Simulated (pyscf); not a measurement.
Optimised with ωB97X-D3(BJ)/def2-SVP in PySCF.

Problem. Estimate by transition-state theory the rate constant of silanol (HO–SiH₃) + HO–Ga(OH)–F → HO–SiH₂–O–Ga(OH)–F + hydrogen (H₂) (singlet surface; H–O, Ga–O, H–Si broken, Ga–O, H–H, O–Si formed) at 900 K, with ωB97M-D3(BJ)/def2-TZVP energies (ideal gas, 1 atm, RRHO with modes under 100 cm⁻¹ raised to 100, one conformer, R ln 2 for chiral ones without a mode under 150 cm⁻¹; no tunnelling).

Solution. The electronic barrier is 7.9 kcal/mol and the thermal terms add +38.6, so ΔG‡ = 46.5 kcal/mol. With k_BT/h = 1.88e+13 s⁻¹ and RT = 1.788 kcal/mol, and a volume of 1.23e-19 cm³ per molecule at 1 atm, k = 1.2e-17 cm³ molecule⁻¹ s⁻¹. Wigner's tunnelling factor for 1560i cm⁻¹ would be 1.26. A shift of 1 kcal/mol in the barrier changes k by a factor 1.7. On the reactant side the descent ends in an adduct with a Ga–O, O–Si contact, 21.7 kcal/mol under the separated species and 26.3 kcal/mol under the saddle at ωB97X-D3(BJ)/def2-TZVP. On the product side the descent ends in an adduct with a Ga–O, Ga–Si contact, 1.1 kcal/mol under the separated species and 37.9 kcal/mol under the saddle at ωB97X-D3(BJ)/def2-TZVP. What is counted as formed (Ga–O, O–Si) is already present as a longer contact in the reactant adduct; forming that adduct is a step of its own. What is counted as broken (Ga–O) persists as a longer contact in the product adduct and also in the free HO–SiH₂–O–Ga(OH)–F; parting that adduct only releases H₂. At the saddle there is also a short H–Si contact that neither side keeps. At ωB97X-D3(BJ)/def2-TZVP the barrier from the zero used here is 4.5 kcal/mol. HO–SiH₂–O–Ga(OH)–F is closed into a four-membered ring by a dative Ga–O contact, which also brings Ga and Si close without a bond between them. This is the saddle that the search found; another between the same sides may lie lower. Elements up to Kr have no core potential and no relativistic terms here.
